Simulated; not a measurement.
Basis-set series for C₂H₂ClFO, SMILES `F[C@H]1O[C@@H]1Cl`. Total charge 0; spin multiplicity 1. The geometry is a stationary point of PBE0-D4/def2-TZVP.

```tsv
functional	basis	functions	energy (Eh)	HOMO (eV)	LUMO (eV)
PBE0-D4	def2-TZVPP	194	-712.34704	-8.71	0.64
PBE0-D4	def2-QZVPP	358	-712.37384	-8.76	0.34
ωB97M-V	def2-TZVPP	194	-712.66238	-11.00	2.77
ωB97M-V	def2-QZVPP	358	-712.68789	-11.05	2.09
```

Give the rows for def2-SVP. (Estimate.)

The program gave:
| functional | basis | functions | energy (Eh) | HOMO (eV) | LUMO (eV) |
| --- | --- | --- | --- | --- | --- |
| PBE0-D4 | def2-SVP | 84 | -711.88844 | -8.57 | 1.29 |
| ωB97M-V | def2-SVP | 84 | -712.19805 | -10.82 | 3.55 |

Positive LUMOs are unbound and depend on the basis.

Wall-clock time of a run on this molecule: PBE0-D4/def2-TZVP vibrational analysis, 95 s. It ran on 2 threads of Intel Xeon Platinum 8375C. Shared host; development build.
